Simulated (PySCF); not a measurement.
## C5H11O: g tensor and hyperfine couplings

Compound: C5H11O (doublet state).
Structure used (GFN2-xTB), in Å, numbered top down from 1:
```xyz
17
C5H11O angstrom
C      2.6555    0.2437   -0.6933
C      1.5487    0.1484    0.2696
C      0.2134   -0.2145   -0.3876
C     -0.9486   -0.1315    0.6105
C     -2.2607   -0.5761   -0.0376
O     -1.0652    1.1661    1.1554
H      3.6676    0.0760   -0.3828
H      2.4752    0.5646   -1.7008
H      1.7877   -0.5791    1.0516
H      1.4032    1.1109    0.7903
H      0.0224    0.4729   -1.2166
H      0.2661   -1.2254   -0.7942
H     -0.7328   -0.7699    1.4742
H     -3.0804   -0.4584    0.6673
H     -2.4714    0.0283   -0.9192
H     -2.2024   -1.6187   -0.3369
H     -1.2852    1.7747    0.4401
```

The hyperfine couplings belong to this conformer and change with its torsions.

As a line formula: `[CH2]CC[C@H](C)O` [radical].

Theory: PySCF, UKS B3LYP, pcH-1 on C H O, non-relativistic, mean-field spin-orbit, GIAO. The structure is a single GFN2-xTB conformer in the gas phase; no vibrational or solvent corrections. The geometry wasn't refined by DFT: couplings that depend on bond lengths, twists or pyramidal angles can differ widely from those at the functional's own minimum. No stability test was run, so a lower SCF solution isn't excluded.

| Property | Result |
| --- | --- |
| g1, g2, g3 | 2.00218, 2.00275, 2.00292 |
| g_iso | 2.00262 |
| Form of g | rhombic: the two nearest values differ by 23 % of g3 − g1 |
| ⟨S²⟩ | 0.7536 (exact 0.7500) |
| α and β electrons | 25, 24 |

Isotropic coupling and dipolar principal values T1 to T3, in MHz:

```csv
atom,isotope,a_iso,T1,T2,T3,Mulliken spin population
C1,13C,89.2,-81.2,-80.5,161.7,1.08
C2,13C,-34.0,-2.9,0.9,2.1,-0.09
C3,13C,17.8,-2.5,-2.2,4.7,0.01
C4,13C,0.2,-0.5,-0.4,1.0,0.00
C5,13C,1.9,-0.3,-0.2,0.5,0.00
O6,17O,-2.3,-1.8,0.9,0.9,0.00
H7,1H,-63.1,-39.3,0.0,39.3,-0.05
H8,1H,-63.0,-39.4,0.1,39.3,-0.05
H9,1H,44.4,-4.9,-4.4,9.2,0.02
H10,1H,167.4,-6.3,-2.7,8.9,0.06
H11,1H,-1.5,-3.2,-2.9,6.1,0.00
H12,1H,-2.5,-4.0,-2.4,6.5,0.00
H13,1H,0.3,-1.2,-1.1,2.3,0.00
H14,1H,0.3,-0.5,-0.4,0.8,0.00
H15,1H,0.0,-0.6,-0.5,1.2,0.00
H16,1H,-0.1,-0.6,-0.5,1.1,0.00
H17,1H,-0.3,-1.3,-0.7,2.0,0.00
```

The Mulliken spin populations are largest on C1 (+1.08), C2 (-0.09) and H10 (+0.06). C1 is the only atom above +0.15. The angles at C1 add up to 359.8°, so it is planar; its axial dipolar tensor and the negative couplings of its protons fit spin in a p orbital normal to that plane.

Axes: g2 points within 12° of the C1–C2 bond.

Under fast tumbling the dipolar parts average out, and these isotropic splittings remain: 1 × 1H (H10, I = 1/2, 2 lines) with 5.97 mT, 2 × 1H (H7/H8, I = 1/2, 3 lines) with 2.25 mT, 1 × 1H (H9, I = 1/2, 2 lines) with 1.58 mT, 1 × 1H (H12, I = 1/2, 2 lines) with 0.09 mT and 1 × 1H (H11, I = 1/2, 2 lines) with 0.05 mT.

Class means assume fast exchange of nuclei equivalent by connectivity; if that motion is slow, each nucleus keeps its own coupling.

The 13C coupling of C1 (89.2 MHz) shows only in satellite lines or after enrichment, since that isotope makes up about 1.07 % of natural carbon.

Cost: the PySCF run behind this (17 atoms in its input) took 44 s of wall time on one thread of Arm Neoverse V2, with a peak memory of 0.96 GiB. The host was shared, so the time is rough.
